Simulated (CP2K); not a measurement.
# SiH3F (SMILES F[SiH3]): PM6

Aim: the energy change on altering one bond length of SiH3F at PM6, from 2 runs. 

The results are computed with CP2K 2026.2.

6 further runs of the same task are left out: 4 that didn't finish, 2 set aside as unsound or not needed.

## Step 1: Starting point

SiH3F has 5 atoms, charge 0, and is taken as a singlet. SMILES: `F[SiH3]`. The shape is that of a PBE0-D4/def2-TZVP optimisation.

Bond lengths: F1–Si2 1.600 Å, Si2–H3 1.482 Å, Si2–H4 1.482 Å, Si2–H5 1.482 Å. Angles: F1–Si2–H3 108.3°, F1–Si2–H4 108.3°, F1–Si2–H5 108.3°, H3–Si2–H4 110.6°, H3–Si2–H5 110.6°, H4–Si2–H5 110.6°.

## Step 2: A single-point energy at PM6

molecule.xyz reads:

```xyz
5

F     -1.274600     0.162800     0.858000
Si     0.043300    -0.019300    -0.030700
H     -0.367800    -0.192600    -1.443700
H      0.768600    -1.217900     0.451600
H      0.880500     1.193400     0.123400
```

gas.inp reads:

```
&GLOBAL
   PROJECT gas
   RUN_TYPE ENERGY
   PRINT_LEVEL MEDIUM
&END GLOBAL

&FORCE_EVAL
   METHOD QS
   &DFT
      CHARGE 0
      MULTIPLICITY 1
      &QS
         METHOD PM6
         EPS_DEFAULT 1.0E-10
         &SE
            &COULOMB
               CUTOFF [angstrom] 50
               RC_RANGE [angstrom] 0
            &END COULOMB
            &EXCHANGE
               CUTOFF [angstrom] 50
               RC_RANGE [angstrom] 0
            &END EXCHANGE
         &END SE
      &END QS
      &POISSON
         PERIODIC NONE
         POISSON_SOLVER ANALYTIC
      &END POISSON
      &SCF
         SCF_GUESS ATOMIC
         EPS_SCF 1.0E-06
         MAX_SCF 100
         ADDED_MOS 4
         &DIAGONALIZATION
            ALGORITHM STANDARD
         &END DIAGONALIZATION
         &MIXING
            METHOD DIRECT_P_MIXING
            ALPHA 0.4
         &END MIXING
      &END SCF
      ! extra output
      &PRINT
         &MOMENTS
            PERIODIC F
            REFERENCE COM
            MAX_MOMENT 1
         &END MOMENTS
         &MO ON
            ENERGIES T
            OCCUPATION_NUMBERS T
            NDIGITS 6
            &EACH
               QS_SCF 0
            &END EACH
            ADD_LAST NUMERIC
         &END MO
         &HIRSHFELD OFF
         &END HIRSHFELD
      &END PRINT
   &END DFT
   &SUBSYS
      &CELL
         ABC [angstrom] 18.2 18.4 18.3
         PERIODIC NONE
      &END CELL
      &TOPOLOGY
         COORD_FILE_NAME molecule.xyz
         COORD_FILE_FORMAT XYZ
         &CENTER_COORDINATES
         &END CENTER_COORDINATES
      &END TOPOLOGY
   &END SUBSYS
&END FORCE_EVAL
```

The run is started by

```
$ OMP_NUM_THREADS=1 cp2k.psmp -i gas.inp > gas.out 2>&1
```

Log:

```text
CP2K| version string:                                       CP2K version 2026.2
[...]
 GLOBAL| Method name                                                        CP2K
[...]
 GLOBAL| Run type                                                         ENERGY
[...]
                             - Atoms:                                          5
[...]
                             - Spherical basis functions:                     16
[...]
 Number of electrons:                                                         14
[...]
     1 P_Mix/Diag. 0.40E+00    0.0     0.68705364       -19.1137119022 -1.91E+01
[...]
    15 DIIS/Diag.  0.20E-06    0.0     0.00000031       -21.5495465204 -1.50E-11
  *** SCF run converged in    15 steps ***
  Core-core repulsion energy [eV]:                            374.82343632048560
  Core Hamiltonian energy [eV]:                              -967.43443383522276
  Two-electron integral energy [eV]:                           12.43603042557820
  Electronic energy [eV]:                                    -961.21641862243359
  Total energy [eV]:                                         -586.39298230194811
  Atomic reference energy [eV]:                               582.62417739050795
  Heat of formation [kcal/mol]:                               -86.91071281528171
[...]
 SE_DIPOLE| Moment [Debye]         -1.16318421       0.16059959       0.78425542
 SE_DIPOLE| Derivative [a.u.]       0.00000000       0.00000000       0.00000000
 ENERGY| Total FORCE_EVAL ( QS ) energy [hartree]            -21.549546520423029
[...]
```

Run time: 0.26 s. Hardware: 1 thread of Arm Neoverse V1, shared host.

## Step 3: The distorted shape at the same level

molecule.xyz reads:

```xyz
5

F     -0.781271     0.370764     2.553632
Si     0.536629     0.188664     1.664932
H     -0.367800    -0.192600    -1.443700
H      1.261929    -1.009936     2.147232
H      1.373829     1.401364     1.819032
```

calc.inp reads:

```
&FORCE_EVAL
  METHOD QUICKSTEP
  &DFT
    &QS
      METHOD PM6
      EPS_DEFAULT 1.0E-10
      &SE
        &COULOMB
          CUTOFF [angstrom] 50
          RC_RANGE [angstrom] 0
        &END COULOMB
        &EXCHANGE
          CUTOFF [angstrom] 50
          RC_RANGE [angstrom] 0
        &END EXCHANGE
      &END SE
    &END QS
    &POISSON
      PERIODIC NONE
      POISSON_SOLVER ANALYTIC
    &END POISSON
    &SCF
      SCF_GUESS ATOMIC
      EPS_SCF 1.0E-06
      MAX_SCF 100
      ADDED_MOS 4
      &DIAGONALIZATION
        ALGORITHM STANDARD
      &END DIAGONALIZATION
      &MIXING
        METHOD DIRECT_P_MIXING
        ALPHA 0.4
      &END MIXING
    &END SCF
    # extra output
    &PRINT
      &MOMENTS
        PERIODIC F
        REFERENCE COM
        MAX_MOMENT 1
      &END MOMENTS
      &MO ON
        ENERGIES T
        OCCUPATION_NUMBERS T
        NDIGITS 6
        &EACH
          QS_SCF 0
        &END EACH
        ADD_LAST NUMERIC
      &END MO
      &HIRSHFELD OFF
      &END HIRSHFELD
    &END PRINT
  &END DFT
  # structure
  &SUBSYS
    &CELL
      ABC 18.2 18.4 20
      PERIODIC NONE
    &END CELL
    &TOPOLOGY
      COORD_FILE_NAME molecule.xyz
      COORD_FILE_FORMAT XYZ
      &CENTER_COORDINATES
      &END CENTER_COORDINATES
    &END TOPOLOGY
  &END SUBSYS
&END FORCE_EVAL
&GLOBAL
  PROJECT calc
  RUN_TYPE ENERGY
  PRINT_LEVEL MEDIUM
&END GLOBAL
```

The run is started by

```
$ OMP_NUM_THREADS=1 cp2k.psmp calc.inp > calc.out
```

Log:

```text
CP2K| version string:                                       CP2K version 2026.2
[...]
 GLOBAL| Method name                                                        CP2K
[...]
 GLOBAL| Run type                                                         ENERGY
[...]
 GENERATE| WARNING:: No connections detected for Hydrogen - Atom Nr:         3 !
 GENERATE|  Preliminary Number of Bonds generated:                             0
 GENERATE|  Achieved consistency in connectivity generation.
[...]
                             - Atoms:                                          5
[...]
                             - Spherical basis functions:                     16
[...]
 Number of electrons:                                                         14
[...]
     1 P_Mix/Diag. 0.40E+00    0.0     0.83820408       -19.2260428296 -1.92E+01
[...]
    17 DIIS/Diag.  0.13E-06    0.0     0.00000045       -21.3295781247 -3.69E-12
  *** SCF run converged in    17 steps ***
  Core-core repulsion energy [eV]:                            346.00506017336880
  Core Hamiltonian energy [eV]:                              -961.63453503405890
  Two-electron integral energy [eV]:                           70.44427402045176
  Electronic energy [eV]:                                    -926.41239802383302
  Total energy [eV]:                                         -580.40733785046416
  Atomic reference energy [eV]:                               582.62417739050795
  Heat of formation [kcal/mol]:                                51.12153829917400
[...]
 SE_DIPOLE| Moment [Debye]         -1.37434101       0.22585942       1.19121785
 SE_DIPOLE| Derivative [a.u.]       0.00000000       0.00000000       0.00000000
 ENERGY| Total FORCE_EVAL ( QS ) energy [hartree]            -21.329578124731100
[...]
```

Run time: 0.26 s. Hardware: 1 thread of Arm Neoverse V1, shared host.

## Step 4: Summary of results

At PM6:

| quantity | value |
| --- | --- |
| first shape: total energy | -21.54955 Eh |
| first shape: dipole moment | 1.41 D |
| first shape: HOMO energy | -11.51 eV |
| first shape: LUMO energy | -0.17 eV |
| first shape: HOMO–LUMO gap | 11.35 eV |
| first shape: heat of formation | -86.9 kcal/mol |
| distorted shape: total energy | -21.32958 Eh |
| distorted shape: dipole moment | 1.83 D |
| distorted shape: HOMO energy | -7.08 eV |
| distorted shape: LUMO energy | -1.43 eV |
| distorted shape: HOMO–LUMO gap | 5.66 eV |
| distorted shape: heat of formation | 51.1 kcal/mol |
| energy change with the Si2–H3 bond stretched from 1.482 to 3.260 Å | 5.986 eV |

In words: One bond (distorted shape) is far stretched, which a spin-restricted single reference describes badly. With the Si2–H3 bond stretched from 1.482 to 3.260 Å the energy rises by 5.99 eV (578 kJ/mol). The first shape isn't relaxed at this level, so the change isn't measured from a minimum. A restricted reference can't describe the breaking bond well at this length.
